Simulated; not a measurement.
Gas-phase reaction in SMILES: N#[C] -> N#[C] as singlet, charge +1 + e-

Wanted: adiabatic ionisation energy (0 K, with zero-point energies), in eV. Terms: spin-orbit terms left out; non-relativistic; open shells spin-unrestricted; the cation is a spin-restricted closed-shell singlet, and its low-lying triplet was not run. First-principles rows: single points at B3LYP-D3(BJ) geometries, with unscaled harmonic terms from B3LYP/6-31G* at its own minima.

```
species                      coefficient  E at B3LYP/STO-3G, Eh  E at B3LYP/def2-TZVPD, Eh  zero-point energy, kcal/mol
---------------------------  -----------  ------------------------------  ----------------------------------  ---------------------------
[C]#N                                 -1                       -91.50077                           -92.74923                         3.09
[C]#N as singlet, charge +1           +1                       -90.99209                           -92.19200                         2.99
```

Measured values: CCCBDB table in ASE; they hold spin-orbit and core effects.  Value to compare with, the measured value: 13.60 eV (an older value; later photoionisation work puts the threshold a few tenths of an eV higher). 1 Eh = 27.2114 eV and 1 eV = 23.0605 kcal/mol.

Question: Work the quantity out at each level, and compare with the measured value.

Answer: 
- B3LYP/STO-3G: the sum of coefficient times E is 0.50868 Eh, or 13.842 eV; the thermal terms add -0.004. Result: 13.84 eV. It lies 0.24 eV above the value given. This closeness is no merit of the minimal basis, since it goes away in the larger one.
- B3LYP/def2-TZVPD: the sum of coefficient times E is 0.55723 Eh, or 15.163 eV; the thermal terms add -0.004. Result: 15.16 eV. It lies 1.56 eV above the value given. Singlet CN+ is isoelectronic with C2 and strongly multireference, so one closed-shell determinant describes it poorly.
